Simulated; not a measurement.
Debugging a single point in a Gaussian basis of C2H2F2NO, SMILES [N]=COC(F)F (Python API).

Script `c2h2f2no_energy.py`:
```python
"""Electronic structure of the C2H2F2NO molecule."""

from dataclasses import dataclass
import json
import sys

import dft as az
import numpy as np


@dataclass
class RunConfig:
    basis_set: str = "cc-pVDZ"
    xc: str = "r2scan0"


cfg = RunConfig()

geometry = (
    az.Crystal.molecule()
    .atom("N", [1.0494, -0.2148, 1.6034])
    .atom("C", [1.328, -0.391, 0.353])
    .atom("O", [0.3654, -0.1903, -0.6418])
    .atom("C", [-0.9675, 0.2287, -0.3653])
    .atom("F", [-1.6905, 0.2491, -1.5422])
    .atom("F", [-0.9581, 1.499, 0.1821])
    .atom("H", [2.3241, -0.7017, 0.0694])
    .atom("H", [-1.4508, -0.4789, 0.3415])
)

setup = (
    geometry.calculation()
    .basis(gaussian=cfg.basis_set)
    .functional(cfg.xc)
    .spin("collinear", total=1)
    .forces()
)
try:
    data = setup.report
except az.DftError as error:
    sys.exit(f"{type(error).__name__}: {error}")

print("reference energy %16.6f eV" % data["reference_energy_ev"])
print("total energy     %16.6f eV" % data["free_energy_ev"])
print("occupied orbitals outside the frozen core (up, down):", data["n_occupied"], " frozen:", data["n_frozen"], " virtual:", data["n_virtual"])

symbols = [site.symbol for site in geometry.cartesian_sites]
forces = np.array(data["forces_ev_ang"])
print("largest force", round(float(np.linalg.norm(forces, axis=1).max()), 4), "eV/A, rms", round(float(np.sqrt((forces ** 2).mean())), 4))

charges = data["charge_distribution"]
print("dipole moment", round(4.803205 * float(np.linalg.norm(charges["dipole_moment_e_ang"])), 3), "D")
print("Mulliken:", [(s, round(q, 3)) for s, q in zip(symbols, charges["mulliken_charges_e"])])
with open("c2h2f2no.json", "w") as handle:
    json.dump({k: data[k] for k in ("free_energy_ev", "reference_energy_ev", "n_occupied", "n_virtual")}, handle, indent=1)
```

Output of `python c2h2f2no_energy.py`:
```text
Traceback (most recent call last):
  File "c2h2f2no_energy.py", line 39, in <module>
    data = setup.report
           ^^^^^^^^^^^^
AttributeError: 'Calculation' object has no attribute 'report'
```

What is wrong, and how is it mended?

The fault: the calculation is never run. The correction:

```diff
--- before
+++ after
@@ -38,3 +38,3 @@
 try:
-    data = setup.report
+    data = setup.run(threads=1, backend="cpu").report
 except az.DftError as error:
```

With that change:

```console
$ python c2h2f2no_energy.py
reference energy    -11068.675256 eV
total energy        -11068.675256 eV
occupied orbitals outside the frozen core (up, down): [24, 23]  frozen: 0  virtual: [70, 71]
largest force 4.3548 eV/A, rms 1.2682
dipole moment 1.904 D
Mulliken: [('N', -0.197), ('C', 0.234), ('O', -0.349), ('C', 0.579), ('F', -0.214), ('F', -0.223), ('H', 0.102), ('H', 0.068)]
```

It writes `c2h2f2no.json`:
```json
{
 "free_energy_ev": -11068.675256049017,
 "reference_energy_ev": -11068.675256049017,
 "n_occupied": [
  24,
  23
 ],
 "n_virtual": [
  70,
  71
 ]
}
```

Caveats:
- Total energies depend on the basis set; only differences at equal settings carry meaning.
- The geometry is a force-field or estimated start, not a minimum of this method, and the basis set is short of its limit.
- The run takes the species as open-shell (spin multiplicity 2), which needn't be its ground state.
- Finished in 14 s on 1 thread of Arm Neoverse V1 (shared host), peak memory 0.35 GiB.
